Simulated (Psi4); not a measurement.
# AlSiH5O (SMILES [AlH2][O][SiH3]): a chain of runs, part 2 of 3

Psi4 1.11. Earlier steps stand in the parts before.

**3. A geometry optimisation at PBE0-D4/def2-TZVP (density fitting) (run 2)**

run.py reads:

```python
import psi4

psi4.set_memory(3300000000)
psi4.set_num_threads(2)
psi4.set_output_file('run.log', False)

mol = psi4.geometry("""
0 1
Al    -0.920751     0.911877    -1.359966
O      0.023665    -0.108755    -0.359714
Si     0.901676    -1.046460     0.696081
H     -2.383849     0.419648    -1.760714
H     -0.277867     2.291309    -1.833628
H      1.740992    -2.029902    -0.075017
H     -0.020302    -1.804656     1.615440
H      1.808350    -0.185482     1.536379
symmetry c1
""")

psi4.set_options({
    'basis': 'def2-TZVP',
    'reference': 'rks',
    'scf_type': 'df',
    'geom_maxiter': 50,
    'max_force_g_convergence': 0.0002,
})

e_tot, wfn = psi4.optimize('pbe0-d4', return_wfn=True)
print('E =', round(e_tot, 9))
print(mol.to_string(dtype='xyz', units='Angstrom'))
```

The run is started by

```bash
python run.py
```

run.log:

```text
INFO     [psi4.optking.optwrapper:318] Creating a UserComputer
INFO     [psi4.optking.optwrapper:326]
    			-----------------------------------------

    			 OPTKING 3.0: for geometry optimizations

    			        with contributions from

    			-----------------------------------------

INFO     [psi4.optking.optwrapper:356]
		 -- Optimization Parameters --
	GEOM_MAXITER                   =              50
	ALG_GEOM_MAXITER               =              50
	PRINT                          =               1
	OPT_TYPE                       =             MIN
	STEP_TYPE                      =             RFO
	PROGRAM                        =            PSI4
	STEEPEST_DESCENT_TYPE          =         OVERLAP
	CONJUGATE_GRADIENT_TYPE        =        FLETCHER
	OPT_COORDINATES                =        INTERNAL
	RFO_FOLLOW_ROOT                =           False
	RFO_ROOT                       =               0
	ACCEPT_SYMMETRY_BREAKING       =           False
	DYNAMIC_LVL                    =               0
	DYNAMIC_LVL_MAX                =               0
	IRC_STEP_SIZE                  =             0.2
	IRC_DIRECTION                  =         FORWARD
	IRC_POINTS                     =              20
	IRC_MODE                       =          NORMAL
	IRC_CONVERGENCE                =            -0.7
	INTRAFRAG_STEP_LIMIT           =             0.5
	INTRAFRAG_STEP_LIMIT_MIN       =           0.001
	INTRAFRAG_STEP_LIMIT_MAX       =             1.0
	INTERFRAG_STEP_LIMIT           =             0.5
	INTERFRAG_STEP_LIMIT_MIN       =           0.001
	INTERFRAG_STEP_LIMIT_MAX       =             1.0
	ENSURE_BT_CONVERGENCE          =           False
	SIMPLE_STEP_SCALING            =           False
	CONSECUTIVE_BACKSTEPS          =               0
	RFO_NORMALIZATION_MAX          =             100
	RSRFO_ALPHA_MAX                =     100000000.0
	PRINT_TRAJECTORY_XYZ_FILE      =           False
	WRITE_TRAJECTORY               =           False
	FROZEN_DISTANCE                =
	FROZE
gradient() will perform analytic gradient computation.

   => Loading Basis Set <=

    Name: DEF2-TZVP
    Role: ORBITAL
    Keyword: BASIS

   => PBE0-D4(BJ,EEQ)ATM: Empirical Dispersion <=

        a1 =       0.400856
        a2 =       5.029288
       alp =      16.000000
        s6 =       1.000000
        s8 =       1.200655
        s9 =       1.000000
        ga =       3.000000
        gc =       2.000000
        wf =       6.000000

         ---------------------------------------------------------
                                   SCF
                              RKS Reference
                        2 Threads,   3147 MiB Core
         ---------------------------------------------------------

  ==> Geometry <==

    Molecular point group: c1
    Full point group: C1

    Geometry (in Angstrom), charge = 0, multiplicity = 1:

       Center              X                  Y                   Z               Mass
    ------------   -----------------  -----------------  -----------------  -----------------
         AL          -0.942272531934     1.013620503562    -1.050791397034    26.981538530000
         O            0.002143468066    -0.007011496438    -0.050539397034    15.994914619570
         SI           0.880154468066    -0.944716496438     1.005255602966    27.976926534650
[... 4 lines of this table left out ...]
         H            1.786828468066    -0.083738496438     1.845553602966     1.007825032230

  Running in c1 symmetry.

  Rotational constants: A =      1.67167  B =      0.09066  C =      0.08878 [cm^-1]
  Rotational constants: A =  50115.51365  B =   2717.93108  C =   2661.53256 [MHz]
  Nuclear repulsion =  137.428266053167022

  Charge       = 0
  Multiplicity = 1
  Electrons    = 40
  Nalpha       = 20
  Nbeta        = 20

  ==> Algorithm <==

  SCF Algorithm Type is DF.
  DIIS enabled.
  MOM disabled.
  Fractional occupation disabled.
  Guess Type is SAD.
  Energy threshold   = 1.00e-08
  Density threshold  = 1.00e-08
  Integral threshold = 1.00e-12

  ==> Primary Basis <==

  Basis Set: DEF2-TZVP
    Blend: DEF2-TZVP
    Number of shells: 57
    Number of basis functions: 135
    Number of Cartesian functions: 150
    Spherical Harmonics?: true
    Max angular momentum: 3

  ==> DFT Potential <==

   => LibXC <=

    Version 7.1.2

   => Composite Functional: PBE0-D4BJEEQATM <=

    PBE0-d4bjeeqatm Hyb-GGA Exchange-Correlation Functional

    Deriv               =              1
    GGA                 =           TRUE
    Meta                =          FALSE

    Exchange Hybrid     =           TRUE
    MP2 Hybrid          =          FALSE

   => Exchange Functionals <=

    0.7500   Perdew, Burke & Ernzerhof

   => Exact (HF) Exchange <=

    0.2500               HF

   => Correlation Functionals <=

    1.0000   Perdew, Burke & Ernzerhof

   => LibXC Density Thresholds  <==

    XC_HYB_GGA_XC_PBEH:  1.00E-15

   => Molecular Quadrature <=

    Radial Scheme          =       TREUTLER
    Pruning Scheme         =           NONE
    Nuclear Scheme         =       TREUTLER

    Blocking Scheme        =         OCTREE
    BS radius alpha        =              1
    Pruning alpha          =              1
    Radial Points          =             75
    Spherical Points       =            302
    Total Points           =         174026
    Total Blocks           =           1360
    Max Points             =            256
    Max Functions          =            128
    Weights Tolerance      =       1.00E-15

   => Loading Basis Set <=

    Name: (DEF2-TZVP AUX)
    Role: JKFIT
    Keyword: DF_BASIS_SCF

  ==> Integral Setup <==

[... 48 lines left out ...]
	   Step    Total Energy     Delta E     Max Force     RMS Force      Max Disp      RMS Disp   ~
[... 51 lines left out ...]
	                                 ==> Convergence Check <==
[... 8 lines left out ...]
	  Convergence Criteria              o    2.00e-04 *             o             o             o
[... 51 lines left out ...]
	Measures of convergence in internal coordinates in au.
[... 26 lines left out ...]
	Current energy:      -609.9547061296
[... 38 lines left out ...]
	   Step    Total Energy     Delta E     Max Force     RMS Force      Max Disp      RMS Disp
[... 76 lines left out ...]
	                                 ==> Convergence Check <==
[... 8 lines left out ...]
	  Convergence Criteria              o    2.00e-04 *             o             o             o
[... 51 lines left out ...]
	Measures of convergence in internal coordinates in au.
[... 26 lines left out ...]
	Current energy:      -609.9553200384
[... 8 lines left out ...]
WARNING  [psi4.optking.displace:429] 	Best geometry has RMS(Delta(q)) = 6.90e-03
[... 44 lines left out ...]
	Measures of convergence in internal coordinates in au.
[... 52 lines left out ...]
	                                 ==> Convergence Check <==
[... 8 lines left out ...]
	  Convergence Criteria              o    2.00e-04 *             o             o             o
[... 51 lines left out ...]
	Measures of convergence in internal coordinates in au.
[... 24 lines left out ...]
	Current energy:      -609.9553562219
[... 38 lines left out ...]
	   Step    Total Energy     Delta E     Max Force     RMS Force      Max Disp      RMS Disp
[... 24 lines left out ...]
	Measures of convergence in internal coordinates in au. (Any backward steps not shown.)
[... 25 lines left out ...]
	Measures of convergence in internal coordinates in au.
[... 154 lines left out ...]
    Weights Tolerance      =       1.00E-15
[... 65 lines left out ...]
   @DF-RKS iter   1:  -609.95535416055043   -8.86791e-05   7.04815e-06 DIIS
[... 2 lines left out ...]
   @DF-RKS iter   4:  -609.95535497079004   -1.46332e-08   8.65188e-07 DIIS
[... 2 lines left out ...]
  Energy and wave function converged.
[... 38 lines left out ...]
    Nuclear Repulsion Energy =            140.0748077498450925
[... 2 lines left out ...]
    DFT Exchange-Correlation Energy =     -37.6521143471635327
[... 2 lines left out ...]
    Total Energy =                       -609.9553549759940552
[... 16 lines left out ...]
 Dipole Z            :         -1.9603014            1.8555911           -0.1047103
[... 156 lines left out ...]
	Measures of convergence in internal coordinates in au.
[... 154 lines left out ...]
    Weights Tolerance      =       1.00E-15
[... 65 lines left out ...]
   @DF-RKS iter   1:  -609.95535618819281    6.70689e-06   1.45689e-06 DIIS
[... 2 lines left out ...]
   @DF-RKS iter   4:  -609.95535622177999   -5.75938e-10   1.23468e-07 DIIS
[... 2 lines left out ...]
  Energy and wave function converged.
[... 38 lines left out ...]
    Nuclear Repulsion Energy =            140.0780776514137642
[... 2 lines left out ...]
    DFT Exchange-Correlation Energy =     -37.6521399164805644
[... 2 lines left out ...]
    Total Energy =                       -609.9553562218898151
[... 13 lines left out ...]
 L = 1.  Multiply by 2.5417464519 to convert [e a0] to [Debye]
 Dipole X            :         -1.6694456            1.5715253           -0.0979203
 Dipole Y            :          1.8301071           -1.7274280            0.1026791
 Dipole Z            :         -1.9595924            1.8542745           -0.1053179
 Magnitude           :                                                    0.1767010

 ------------------------------------------------------------------------------------

	total time  =         16 seconds =       0.27 minutes

         ------------------------------------------------------------
                                   SCF GRAD
         ------------------------------------------------------------

  ==> Geometry <==

    Molecular point group: c1
    Full point group: C1

    Geometry (in Angstrom), charge = 0, multiplicity = 1:

       Center              X                  Y                   Z               Mass
    ------------   -----------------  -----------------  -----------------  -----------------
         AL          -0.921568879965     0.987241014224    -1.036935632969    26.981538530000
         O            0.001372058956     0.011046278121    -0.025480002291    15.994914619570
         SI           0.861172102059    -0.928010803382     0.981127940687    27.976926534650
[... 4 lines of this table left out ...]
         H            1.845714964754    -0.108861025832     1.737523182035     1.007825032230

  Nuclear repulsion =  140.078077651413764

  ==> Basis Set <==

  Basis Set: DEF2-TZVP
    Blend: DEF2-TZVP
    Number of shells: 57
    Number of basis functions: 135
    Number of Cartesian functions: 150
    Spherical Harmonics?: true
    Max angular momentum: 3

  ==> DFJKGrad: Density-Fitted SCF Gradients <==

    Gradient:                    1
    J tasked:                  Yes
    K tasked:                  Yes
    wK tasked:                  No
    Integrals threads:           2
    Memory [MiB]:             2360
    Schwarz Cutoff:          1E-12
    Fitting Condition:       1E-10

   => Auxiliary Basis Set <=

  Basis Set: (DEF2-TZVP AUX)
    Blend: DEF2-UNIVERSAL-JKFIT
    Number of shells: 131
    Number of basis functions: 423
    Number of Cartesian functions: 503
    Spherical Harmonics?: true
    Max angular momentum: 4

  ==> DFT Potential <==

   => LibXC <=

    Version 7.1.2

   => Composite Functional: PBE0-D4BJEEQATM <=

    PBE0-d4bjeeqatm Hyb-GGA Exchange-Correlation Functional

    Deriv               =              1
    GGA                 =           TRUE
    Meta                =          FALSE

    Exchange Hybrid     =           TRUE
    MP2 Hybrid          =          FALSE

   => Exchange Functionals <=

    0.7500   Perdew, Burke & Ernzerhof

   => Exact (HF) Exchange <=

    0.2500               HF

   => Correlation Functionals <=

    1.0000   Perdew, Burke & Ernzerhof

   => LibXC Density Thresholds  <==

    XC_HYB_GGA_XC_PBEH:  1.00E-15

   => Molecular Quadrature <=

    Radial Scheme          =       TREUTLER
    Pruning Scheme         =           NONE
    Nuclear Scheme         =       TREUTLER

    Blocking Scheme        =         OCTREE
    BS radius alpha        =              1
    Pruning alpha          =              1
    Radial Points          =             75
    Spherical Points       =            302
    Total Points           =         173932
    Total Blocks           =           1352
    Max Points             =            256
    Max Functions          =            128
    Weights Tolerance      =       1.00E-15

  -Total Gradient:
     Atom            X                  Y                   Z
    ------   -----------------  -----------------  -----------------
       1       -0.000024328426     0.000010948358     0.000030132289
       2       -0.000001455507    -0.000023828120    -0.000032793908
       3        0.000101678749     0.000091597418     0.000001103692
[... 4 lines of this table left out ...]
       8       -0.000034799766     0.000010025428     0.000019572866

	total time  =          6 seconds =       0.10 minutes

    			-----------------------------------------

    			 OPTKING 3.0: for geometry optimizations

    			        with contributions from

    			-----------------------------------------

	                            ===> Fragment 1 <==

	 Z (Atomic Numbers)          Masses                          Geom
	      13.000000            26.981539         -1.74151279  1.86561514 -1.95952436
	       8.000000            15.994915          0.00259282  0.02087444 -0.04815023
	      14.000000            27.976927          1.62737942 -1.75368626  1.85406310
[... 4 lines of this table left out ...]
	       1.000000             1.007825          3.48789579 -0.20571752  3.28344295

	 - Coordinate -           - BOHR/RAD -       - ANG/DEG -
	 R(1,2)           =         3.177786           1.681612
	 R(1,4)           =         2.984373           1.579262
	 R(1,5)           =         2.984154           1.579146
[... 20 lines of this table left out ...]
	 D(5,1,3,8)       =         0.518754          29.722402

	        --- Internal Coordinate Step in ANG or DEG, aJ/ANG or AJ/DEG ---
	-------------------------------------------------------------------------------
	           Coordinate      Previous         Force          Change          New
	           ----------      --------        ------          ------        ------
	               R(1,2)       1.68161        0.00000       -0.00003       1.68158
	               R(1,4)       1.57926       -0.00000       -0.00005       1.57922
	               R(1,5)       1.57915       -0.00001        0.00003       1.57918
[... 20 lines of this table left out ...]
	           D(5,1,3,8)      29.72240       -0.00000       -0.02598      29.69642
	-------------------------------------------------------------------------------

	                                 ==> Convergence Check <==

	Measures of convergence in internal coordinates in au.

	Criteria marked as inactive (o), active & met (*), and active & unmet ( ).

	----------------------------------------------------------------------------------------------
	   Step    Total Energy     Delta E     Max Force     RMS Force      Max Disp      RMS Disp
	----------------------------------------------------------------------------------------------
	  Convergence Criteria              o    2.00e-04 *             o             o             o
	----------------------------------------------------------------------------------------------
	    22    -609.95535622   -1.25e-06 o    1.09e-04 *    3.36e-05 o    1.19e-02 o    2.96e-03 o  ~
	----------------------------------------------------------------------------------------------

Next Geometry in Ang
	Fragment 1 (Ang)

	   Al  -0.9217968539   0.9865340373  -1.0375459517
	    O  -0.0066275304   0.0108919369  -0.0185761035
	   Si   0.8597597400  -0.9283427380   0.9821410304
[... 4 lines of this table left out ...]
	    H   1.8459522739  -0.1082700075   1.7356204069

    Final optimized geometry and variables:
    Molecular point group: c1
    Full point group: C1

    Geometry (in Angstrom), charge = 0, multiplicity = 1:

    AL          -0.921568879965     0.987241014224    -1.036935632969
    O            0.001372058956     0.011046278121    -0.025480002291
    SI           0.861172102059    -0.928010803382     0.981127940687
[... 4 lines of this table left out ...]
    H            1.845714964754    -0.108861025832     1.737523182035
```

On the terminal:

```text
Optimizer: Optimization complete!
E = -609.955356222
8
0 1 AlH5OSi
Al                   -0.921568879965     0.987241014224    -1.036935632969
O                     0.001372058956     0.011046278121    -0.025480002291
Si                    0.861172102059    -0.928010803382     0.981127940687
H                    -2.402664740630     0.538319177021    -1.351407433921
H                    -0.252247991034     2.295627648189    -1.614722091025
H                     1.592781992177    -1.964501351716     0.205110499364
H                    -0.038959295369    -1.605052130342     1.952947730136
H                     1.845714964754    -0.108861025832     1.737523182035
```

Wall time 9.1 min (2 threads of AMD EPYC (Zen 3), shared host); peak memory 1 GiB.

Step by step:

| step | energy from the first frame kept (eV) | largest force (eV/Å) |
| --- | --- | --- |
| 0 | 0.0000 | 0.8863 |
| 1 | -0.0530 | 0.2995 |
| 2 | -0.0532 | 0.0905 |
| 3 | -0.0371 | 0.5335 |
| 4 | -0.0487 | 0.2482 |
| 5 | -0.0542 | 0.0603 |
| 6 | -0.0538 | 0.0999 |
| 7 | -0.0537 | 0.1113 |
| 8 | -0.0535 | 0.1422 |
| 9 | -0.0538 | 0.1145 |
| 10 | -0.0541 | 0.0913 |
| 11 | -0.0543 | 0.0716 |
| 12 | -0.0544 | 0.0555 |
| 13 | -0.0545 | 0.0433 |
| 14 | -0.0546 | 0.0352 |
| 15 | -0.0546 | 0.0303 |
| 16 | -0.0547 | 0.0258 |
| 17 | -0.0547 | 0.0122 |
| 18 | -0.0546 | 0.0404 |
| 19 | -0.0547 | 0.0200 |
| 20 | -0.0547 | 0.0218 |
| 21 | -0.0548 | 0.0070 |

After the run. Bond lengths: Al1–O2 1.682 Å, O2–Si3 1.623 Å, Al1–H4 1.579 Å, Al1–H5 1.579 Å, Si3–H6 1.487 Å, Si3–H7 1.488 Å, Si3–H8 1.487 Å. Angles: Al1–O2–Si3 178.5°, O2–Al1–H4 118.0°, O2–Al1–H5 117.9°, O2–Si3–H6 109.9°, O2–Si3–H7 110.4°, O2–Si3–H8 110.3°, H4–Al1–H5 124.1°, H6–Si3–H7 108.7°, H6–Si3–H8 108.9°, H7–Si3–H8 108.6°.

(Part 2 of 3 ends here.)
